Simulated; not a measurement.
`CC1(F)CC1` → `FC1CC1` + `[CH2]` (triplet) at 700 K and 1 bar (formal loss of a carbene).

Gas-phase electronic energies from the program, PBE0-D4/def2-TZVP geometries. CCSD(T)/CBS adds triple-zeta CCSD(T) − MP2 to the extrapolated MP2 energy (def2 sets, frozen cores). This one scheme is used for every species. Triplets are unrestricted, without spin–orbit coupling.

```json
{"species": "`CC1(F)CC1`", "CCSD(T)/CBS energy (Eh)": "-256.18227", "H − E (kJ/mol)": "337.3", "S (J/(mol·K))": "410.9"}
{"species": "`FC1CC1`", "CCSD(T)/CBS energy (Eh)": "-216.91305", "H − E (kJ/mol)": "246.8", "S (J/(mol·K))": "353.1"}
{"species": "`[CH2]` (triplet)", "CCSD(T)/CBS energy (Eh)": "-39.09499", "H − E (kJ/mol)": "70.4", "S (J/(mol·K))": "226.8"}
```

H − E and S are ideal-gas, rigid-rotor, harmonic terms from PBE0-D4/def2-TZVP, with the whole ground term of open shells counted as degenerate. 1 Eh = 2625.50 kJ/mol, R = 8.31446 J/(mol·K).

**Question.** By hand: ΔE, ΔH, ΔS and ΔG.

**Answer.** ΔE = (-216.91305) + (-39.09499) − (-256.18227) = 0.17423 Eh = 457.4 kJ/mol. Δ(H − E) = 246.8 + 70.4 − 337.3 = -20.1, so ΔH = 437.3 kJ/mol. ΔS = 353.1 + 226.8 − 410.9 = 169.0 J/(mol·K). ΔG = 437.3 − 700 × (169.0)/1000 = 319.0 kJ/mol.

**Question.** By hand: the equilibrium constant, and the temperature at which ΔG would vanish if ΔH and ΔS stayed fixed.

**Answer.** log₁₀ K = −ΔG/(RT ln 10) = -23.8. ΔG = 0 at ΔH/ΔS = 2588 K, far beyond where these terms or the molecules hold.

The number of gas molecules changes by +1, which sets the sign of ΔS. A doubt of 5 kJ/mol in ΔE shifts log₁₀ K by 0.4 here. A triplet takes part, so the spin changes. These are equilibria of isolated gas molecules and say nothing of rates. Largest T1 diagnostic: 0.011 (customary marks: 0.02 for closed shells, 0.045 for open ones).

Wall times of runs on species here (3 to 12 atoms): PBE0-D4/def2-TZVP relaxation (3 runs), 2.4 to 18 s each; PBE0-D4/def2-TZVP vibrational analysis (3 runs), 1.9 to 63 s each. They ran on 2 to 4 threads of AMD EPYC 7R13 or AMD EPYC 9R45 (where recorded). Some hosts were shared, so the times are rough. The program was a development build.
